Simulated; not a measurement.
Spinel ZnGa₂O₄, treated with PBE-D3(BJ) (plane waves, PAW).

Settings: plane-wave cutoff 520 eV, 8×8×8 k mesh, Fermi–Dirac smearing 0.01 eV, scalar-relativistic PAW data made under PBE.

Shape and atoms are relaxed at each volume.

Pressure at four volumes; x = ln(V/10.566 Å³). One pressure is withheld.

```json
[
 {"V (Å³/atom)": "10.143", "x": "-0.0409", "P (GPa)": "?"},
 {"V (Å³/atom)": "10.354", "x": "-0.0203", "P (GPa)": "3.75"},
 {"V (Å³/atom)": "10.566", "x": "0.0000", "P (GPa)": "0.00"},
 {"V (Å³/atom)": "10.988", "x": "0.0392", "P (GPa)": "-6.35"}
]
```

Q: Pass a parabola P(x) through the three rows shown, estimate the bulk modulus and its pressure derivative near zero pressure, and predict the withheld pressure.

A: Slopes between the rows: (0.00 − (3.75))/(0.0000 − (-0.0203)) = -184.73 and (-6.35 − (0.00))/(0.0392 − (0.0000)) = -161.99 GPa. Their difference over the span 0.0595 is c = 22.74/0.0595 = 382.2 GPa, so P(x) = 3.75 + (-184.73)(x − (-0.0203)) + 382.2 (x − (-0.0203))(x − (0.0000)). At the middle row B = −dP/dx = −[-184.73 + 382.2 × 0.0203] = 177.0 GPa, and B′ = dB/dP = 2c/B = 4.3. At x = -0.0409 the parabola gives 7.88 GPa; the run gives 7.93 GPa. The Birch–Murnaghan fit to the energies at all volumes has B0 = 177 GPa and B′ = 4.5.

Note: the bulk modulus comes from volumes at which shape and atoms were relaxed.
